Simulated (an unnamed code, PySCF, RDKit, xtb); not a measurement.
Pair of molecules: C2H2 (SMILES C#C) (first 4 atoms) with C2H2 (SMILES C#C); geometry from B3LYP-D3(BJ)/def2-TZVP, rigid monomers moved along the line of their centres of mass till H4···C6 is 3.10 Å.
(charge 0, multiplicity 1):
```xyz
8

C      0.027    -0.064    -1.162
C     -0.018     0.009     0.033
H      0.067    -0.128    -2.222
H     -0.056     0.071     1.096
C     -0.359     0.515     4.210
C      0.345    -0.450     4.126
H     -0.983     1.371     4.289
H      0.970    -1.307     4.051
```

Interaction energies are E(AB) − E(A) − E(B) at the monomers' geometry in the complex; basis-set methods are counterpoise corrected. Rows marked so take none.

Correlated levels freeze the cores. Rows in 6-311+G**, 6-31G* carry no dispersion term and start afresh at each structure (6-31G* with six Cartesian d functions).

Codes used: unnamed code; PySCF for 6-311+G** rows, 6-31G* rows, the dispersion terms; RDKit for the force fields; xtb for the GFN methods. Each number belongs to the level named beside it.

```csv
level,interaction energy (kcal/mol)
MMFF94,-0.41
GFN-FF,-0.67
GFN1-xTB,-0.51
GFN2-xTB,-1.13
PBE-D3(BJ)/def2-TZVPPD,-1.49
B3LYP/6-31G* (no counterpoise),-1.42
B3LYP/6-311+G** (no counterpoise),-0.77
PBE0-D4/def2-TZVPPD,-1.43
MP2/aug-cc-pVTZ,(withheld)
```

Question: Complete the blanks.

Answer: 
- MP2/aug-cc-pVTZ, interaction energy (kcal/mol): -1.27
